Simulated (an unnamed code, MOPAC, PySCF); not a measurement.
Pair of molecules: HCl (SMILES Cl) (first 2 atoms) with HCl (SMILES Cl); geometry from B3LYP-D3(BJ)/def2-TZVP, rigid monomers moved along the line of their centres of mass till Cl1···H4 is 3.48 Å.
(charge 0, multiplicity 1):
```xyz
4

Cl    -0.1630     0.3794    -0.1016
H      0.9635    -0.2287    -0.1961
Cl     0.5128     0.0780     4.5846
H      0.1398     0.2633     3.3658
```

Counterpoise-corrected where a basis set is named; no monomer relaxation. Rows marked so take none.

Cores are frozen in the correlated methods. CBS(a, b) extrapolates the correlation energy as X⁻³ and adds the Hartree–Fock energy of set b. Rows in 3-21G, 6-311+G**, 6-31G*, LANL2DZ carry no dispersion term and start afresh at each structure (6-31G* with six Cartesian d functions). MP2/6-31G* freezes PySCF's default core. LANL2DZ brings its own core potentials from Na on. The state that AM1, PM6 reach isn't checked.

Codes used: unnamed code (Gaussian basis) for Hartree–Fock, density functionals and correlated methods; MOPAC for AM1, PM6 (differences of heats of formation); PySCF for 3-21G rows, 6-311+G** rows, 6-31G* rows, LANL2DZ rows, the dispersion terms. Each number belongs to the level named beside it.

Other levels give for the interaction energy: PBE/def2-TZVPPD -36.5; B3LYP/def2-TZVPPD -24.4; B3LYP-D3(BJ)/def2-TZVPPD -41.1; wB97M-V/def2-TZVPPD -38.3; MP2/CBS(aug-cc-pV(T+d)Z, aug-cc-pV(Q+d)Z) + ΔCCSD(T)/aug-cc-pV(T+d)Z -40.2 meV.

Common cheap choices:

```csv
level,interaction energy (meV),"less -40.2 (MP2/CBS(aug-cc-pV(T+d)Z, aug-cc-pV(Q+d)Z) + ΔCCSD(T)/aug-cc-pV(T+d)Z)"
AM1,-14.7,25.5
PM6,-19.9,20.3
HF/3-21G (no counterpoise),-37.1,3.1
B3LYP/6-31G*,-29.7,10.5
B3LYP/6-31G* (no counterpoise),-33.9,6.3
B3LYP/6-311+G** (no counterpoise),-33.9,6.3
B3LYP/LANL2DZ (no counterpoise),-40.5,-0.3
MP2/6-31G*,-34.3,5.9
```

The unnamed code is a first-principles code.
